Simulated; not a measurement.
Input (RPA@PBE/cc-pVTZ):

Input:
```yaml
crystal:
  periodic: [false, false, false]
  atoms:
    - {symbol: O, position_ang: [-0.02442974, 0.65299425, 0.02901803]}
    - {symbol: O, position_ang: [0.02442974, -0.65299425, -0.02901803]}
    - {symbol: H, position_ang: [0.92959641, 0.94278890, -0.02174973]}
    - {symbol: H, position_ang: [-0.92959641, -0.94278890, 0.02174973]}
basis:
  gaussian:
    orbitals: cc-pVTZ
hamiltonian:
  xc: pbe
total_charge: 1
magnetization: {spin_polarized: true, initial_magnetization: 1}
correlation: {method: rpa, electrons: outside_noble_gas}
```

End of the output:

```
Functional definition: PBE
integrals: 0.04 GiB planned
527 factors; integrals over basis functions are off by at most 7.1e-4 eV
mean field: 0.20 GiB planned
mean field evaluation 1: about -4103.9444 eV, gradient 4.8e1 eV
mean field evaluation 2: about -4103.9406 eV, gradient 4.9e1 eV
mean field evaluation 4: about -4111.1920 eV, gradient 3.6e0 eV
mean field evaluation 8: about -4111.2378 eV, gradient 1.2e-2 eV
mean field evaluation 16: about -4111.2378 eV, gradient 8.2e-6 eV
mean field -4111.23776390 eV, -151.0852011264 hartree, gradient 8.2e-6 eV, S^2 0.751953; 0 other end points of the search recorded, 0 dependent functions left out
2 core orbitals not correlated
reference -4094.17807909 eV, -150.4582692729 hartree; 7, 6 occupied and 79, 80 virtual orbitals, 527 factors
Total energy: -4113.99388847 eV, -151.1864868360 hartree
```
